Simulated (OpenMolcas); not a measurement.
# HCl (hydrogen chloride), step by step

Aim: a series of 9 runs (HF/6-31G, CASSCF(8,5)/6-31G, CASPT2(8,5)/6-31G, CASPT2[IPEA 0](8,5)/6-31G, SC-NEVPT2(8,5)/6-31G, PC-NEVPT2(8,5)/6-31G, MC-PDFT[tPBE](8,5)/6-31G, MRCI(8,5)/6-31G, and more) of HCl (hydrogen chloride). 

The results are computed with OpenMolcas 26.06.

**1. The molecule**

The species is HCl (2 atoms), meant as a singlet with charge 0. SMILES: `Cl`. The Cl1–H2 distance was set to 1.599 Å, away from the relaxed value.

Bond lengths: Cl1–H2 1.599 Å.

**2. The energy at HF/6-31G (run 1)**

The input, step1.input:

```
* ClH Hartree-Fock

&GATEWAY
  BasLib = $CurrDir
  Coord
  2
  angstrom
  Cl       0.819009      -0.267753       0.421205
  H       -0.546000       0.178500      -0.280800
  Basis = 6-31G
  Group = NoSym

&SEWARD

&SCF
  PrOrbitals = 1 1
```

The basis set 6-31G is read from a file made from the Basis Set Exchange's data (not shown).

Run with:

```bash
$ export MOLCAS_MEM=1860
$ pymolcas step1.input > step1.log
```

Standard output:

```text
--- Start Module: gateway ---
[...]
--- Stop Module: gateway /rc=_RC_ALL_IS_WELL_ ---
--- Start Module: seward ---
[...]
      Basis functions           15
--- Stop Module: seward /rc=_RC_ALL_IS_WELL_ ---
--- Start Module: scf ---
[...]
       Convergence after   8 Iterations
[...]
::    Total SCF energy                               -460.0060702131
[...]
      Total spin, S                                     0.0000000000
[...]
      Total electronic charge=   18.000000
      Total            charge=   -0.000000
[...]
      Dipole Moment (debye):
      Origin of the operator (angstrom)=    0.7808   -0.2553    0.4015
                   X= -1.7064E+00               Y=  5.5785E-01               Z= -8.7756E-01           Total=  1.9982E+00
      Quadrupole Moment (debye*angstrom):
[...]
--- Stop Module: scf /rc=_RC_ALL_IS_WELL_ ---
[...]
```

Wall time 1.6 s (1 thread of Arm Neoverse V1, shared host); peak memory 0.37 GiB.

**3. A single-point energy at CASSCF(8,5)/6-31G (run 2)**

The input, step2.inp:

```
>>> EXPORT MOLCAS_PRINT=2
&GATEWAY
BasLib=$CurrDir
Coord
2
angstrom
Cl       0.819009      -0.267753       0.421205
H       -0.546000       0.178500      -0.280800
Basis=6-31G
Group=NoSym
&SEWARD
&RASSCF
FileOrb=$CurrDir/step1.ScfOrb
Spin=1
Nactel=8 0 0
Inactive=5
Ras2=5
OrbListing=Nothing
```

The basis set 6-31G is read from a file made from the Basis Set Exchange's data (not shown).

Run with:

```bash
$ export MOLCAS_MEM=1860
$ pymolcas step2.inp > step2.log
```

Standard output:

```text
--- Start Module: gateway ---
[...]
--- Stop Module: gateway /rc=_RC_ALL_IS_WELL_ ---
--- Start Module: seward ---
[...]
      Basis functions           15
--- Stop Module: seward /rc=_RC_ALL_IS_WELL_ ---
--- Start Module: rasscf ---
[...]
      Number of active orbitals                  5
[...]
      Spin quantum number                      0.0
[...]
      Active orbitals                            5
[...]
      Number of CSFs                            15
[...]
      Number of root(s) required                 1
[...]
      Convergence after  7 iterations
[...]
      printout of CI-coefficients larger than  0.05 for root  1
      energy=    -460.037814
      conf/sym  11111     Coeff  Weight
             1  22220  -0.98148 0.96330
            13  20222   0.19005 0.03612
      Natural orbitals and occupation numbers for root  1
      sym 1:   1.999373   1.927763   1.999733   1.999733   0.073398
      ************************************************************************************************************************
      *                                                    Final results                                                     *
[...]
::    RASSCF root number  1 Total energy:   -460.03781395
[...]
      Total electronic charge=   18.000000
      Total            charge=   -0.000000
[...]
      Dipole Moment (debye):
      Origin of the operator (angstrom)=    0.7808   -0.2553    0.4015
                   X= -1.2776E+00               Y=  4.1768E-01               Z= -6.5706E-01           Total=  1.4962E+00
      Quadrupole Moment (debye*angstrom):
[...]
--- Stop Module: rasscf /rc=_RC_ALL_IS_WELL_ ---
[...]
```

Wall time 1.6 s (1 thread of Arm Neoverse V1, shared host); peak memory 0.37 GiB.

Runs 3 to 8 aren't shown in full; the table further down has their settings and results.

**4. A single-point energy at MRACPF(8,5)/6-31G (run 9)**

The input, step9.input:

```
* ClH MR-ACPF
>>> EXPORT MOLCAS_PRINT=2

&GATEWAY
 BasLib
 $CurrDir
 Coord
 2
 angstrom
 Cl       0.819009      -0.267753       0.421205
 H       -0.546000       0.178500      -0.280800
 Basis
 6-31G
 Group
 NoSym

&SEWARD

&RASSCF
 FileOrb
 $CurrDir/step2.RasOrb
 Spin
 1
 Nactel
 8 0 0
 Inactive
 5
 Ras2
 5
 OrbListing
 Nothing

&MOTRA
 LumOrb
 Frozen
 5

&GUGA
 Electrons
 8
 Spin
 1
 Inactive
 0
 Active
 5
 CIAll
 1

&MRCI
 ACPF
```

The basis set 6-31G is read from a file made from the Basis Set Exchange's data (not shown).

Run with:

```bash
$ export MOLCAS_MEM=1860
$ pymolcas step9.input > step9.log
```

Standard output:

```text
--- Start Module: gateway ---
[...]
--- Stop Module: gateway /rc=_RC_ALL_IS_WELL_ ---
[...]
      Basis functions           15
[...]
      Number of active orbitals                  5
[...]
      Spin quantum number                      0.0
[...]
      Active orbitals                            5
[...]
      Number of CSFs                            15
[...]
      Number of root(s) required                 1
[...]
      Convergence after  4 iterations
[...]
      printout of CI-coefficients larger than  0.05 for root  1
      energy=    -460.037814
      conf/sym  11111     Coeff  Weight
             1  22220  -0.98148 0.96330
            13  20222   0.19005 0.03612
      Natural orbitals and occupation numbers for root  1
      sym 1:   1.999373   1.927763   1.999733   1.999733   0.073398
      ************************************************************************************************************************
      *                                                    Final results                                                     *
[...]
::    RASSCF root number  1 Total energy:   -460.03781395
[...]
      Dipole Moment (debye):
      Origin of the operator (angstrom)=    0.7808   -0.2553    0.4015
                   X= -1.2776E+00               Y=  4.1768E-01               Z= -6.5705E-01           Total=  1.4961E+00
      Quadrupole Moment (debye*angstrom):
[...]
      *** WARNING: Default frozen orbitals is overwritten by user input.
      *** Default values:   5
[...]
--- Start Module: guga ---
[...]
--- Stop Module: guga /rc=_RC_ALL_IS_WELL_ ---
--- Start Module: mrci ---
[...]
       USE THE DEFAULT ACPF G-VALUE GFAC=  0.25000000000000000
[...]
    MR ACPF CALCULATION.
[...]
            REFERENCE CI ENERGY:  -460.03781395
[...]
        ACPF CORRELATION ENERGY:    -0.03716448
                    ACPF ENERGY:  -460.07497843
[...]
      Total electronic charge=   18.000000
      Total            charge=    0.000000
[...]
  ACPF State   1     Total energy:   -460.07497843
[...]
--- Stop Module: mrci /rc=_RC_ALL_IS_WELL_ ---
[...]
```

Wall time 1.7 s (1 thread of Arm Neoverse V1, shared host); peak memory 0.37 GiB.

**5. The series**

| run | level | active rule | inactive | energy (Eh) | dipole moment (D) of the reference | wall time |
| --- | --- | --- | --- | --- | --- | --- |
| 1 | HF/6-31G | – | – | -460.006070 | 2.00 | 1.6 s |
| 2 | CASSCF(8,5)/6-31G | full valence | 5 | -460.037814 | 1.50 | 1.6 s |
| 3 | CASPT2(8,5)/6-31G | full valence | 5 | -460.069607 | 1.50 | 1.7 s |
| 4 | CASPT2[IPEA 0](8,5)/6-31G | full valence | 5 | -460.070053 | 1.50 | 1.6 s |
| 5 | SC-NEVPT2(8,5)/6-31G | full valence | 5 | -460.065946 | 1.50 | 1.7 s |
| 6 | PC-NEVPT2(8,5)/6-31G | full valence | 5 | -460.066463 | 1.50 | 1.7 s |
| 7 | MC-PDFT[tPBE](8,5)/6-31G | full valence | 5 | -460.541239 | 1.50 | 1.8 s |
| 8 | MRCI(8,5)/6-31G | full valence | 5 | -460.074458 | 1.50 | 1.8 s |
| 9 | MRACPF(8,5)/6-31G | full valence | 5 | -460.074978 | 1.50 | 1.7 s |

**6. What came out**

| quantity | value |
| --- | --- |
| run 9, MRACPF(8,5)/6-31G: total energy | -460.07498 Eh |
| run 9, MRACPF(8,5)/6-31G: dipole moment (CASSCF density) | 1.50 D |

Below the HF energy at the same shape and in the same basis (6-31G): CASSCF(8,5) -31.7 mEh; CASPT2(8,5) -63.5 mEh; CASPT2[IPEA 0](8,5) -64.0 mEh; SC-NEVPT2(8,5) -59.9 mEh; PC-NEVPT2(8,5) -60.4 mEh; MRCI(8,5) -68.4 mEh. Active-space methods hold only the correlation inside their space unless a perturbation or CI step follows. All runs together took 15 s, the longest 1.8 s.
